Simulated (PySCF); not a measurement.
Compound: C3H8FN.
Z-matrix (Å and degrees, GFN2-xTB geometry), rows numbered from 1:
```
C 
C   1  1.5327
N   2  1.4543  1  114.32
C   2  1.5299  1  110.59  3  -121.55
F   4  1.3722  2  110.57  1   -65.78
H   1  1.0895  2  110.37  3    58.21
H   1  1.0882  2  110.36  3   -61.91
H   1  1.0867  2  110.03  3   178.15
H   2  1.0964  1  109.11  3   119.98
H   3  1.0154  2  110.11  1   -57.60
H   3  1.0140  2  110.07  1    60.74
H   4  1.0932  2  110.43  1   175.57
H   4  1.0952  2  111.37  1    52.85
```

Theory: TDDFT PBE0/def2-SVPD, vertical, gas phase, core orbitals frozen in the response (PySCF 2.14.0, density-fitted response routines).

Computed states:

```tsv
state	E (eV)	f
S1	6.44	0.034
S2	7.37	0.0043
S3	7.47	0.010
S4	7.93	0.0041
S5	8.44	0.010
S6	8.79	0.022
S7	8.85	0.013
S8	9.01	0.0076
```

Each state is given a Gaussian of 0.4 eV full width at half maximum, with ε(max) = 2.175×10⁸ f / Δν̃ (Δν̃ the width in cm⁻¹). The cross-section is σ = 3.8235×10⁻²¹ ε cm², given in Mb (10⁻¹⁸ cm²). The width is an assumption, not a result. The curve ends short of the highest state used, and states not computed would add to its high-energy end.

**Question.** Give the broadened spectrum and its maxima.

**Answer.** 
E (eV), σ (Mb) and a bar:
```
     5.84       0.02 
     5.93       0.10 
     6.01       0.38 #
     6.10       1.24 ####
     6.19       3.07 ###########
     6.28       5.76 ####################
     6.37       8.15 ############################
     6.46       8.72 ##############################
     6.55       7.04 ########################
     6.64       4.30 ###############
     6.73       1.98 #######
     6.81       0.79 ###
     6.90       0.25 #
     6.99       0.19 #
     7.08       0.46 ##
     7.17       1.10 ####
     7.26       2.10 #######
     7.35       3.10 ###########
     7.44       3.56 ############
     7.52       3.28 ###########
     7.61       2.43 ########
     7.70       1.63 ######
     7.79       1.24 ####
     7.88       1.17 ####
     7.97       1.11 ####
     8.06       1.00 ###
     8.15       1.05 ####
     8.24       1.51 #####
     8.32       2.23 ########
     8.41       3.15 ###########
```

Maxima: 193 nm (6.44 eV), ε about 2300, made up of S1 (100%); 167 nm (7.45 eV), ε about 930, made up of S2 (28%) and S3 (72%) (ε in L mol⁻¹ cm⁻¹; maxima over ε = 5, shares over 10%). At its high-energy end, 8.41 eV, the curve is still rising (ε about 820, from S5 and S6).

**Question.** What would ε be at 6.44 eV, the highest of these maxima, with half the width (0.2 eV)?

**Answer.** About 4600 L mol⁻¹ cm⁻¹ against 2300, a factor of about 2.00; a lone state at its own centre would give exactly 2.

**Question.** On this curve, what absorbance would a 10⁻⁴ mol/L sample give at 193 nm over a 1 cm path?

**Answer.** 193 nm is 6.424 eV, where ε is about 2300 L mol⁻¹ cm⁻¹, so A = ε c l ≈ 0.23 (Beer–Lambert, with the gas-phase spectrum and the assumed width).

**Question.** Coming from long wavelengths, where does ε first pass 100 L mol⁻¹ cm⁻¹?

**Answer.** At about 206 nm (6.01 eV), 0.42 eV below S1.

Cost: about 17 s of CPU time on one thread; the machine was shared, so the figure is rough.

One conformer stands for the species.

Without π bonds the low states may be Rydberg-like; a valence basis with one diffuse set may place them up to an eV too high.
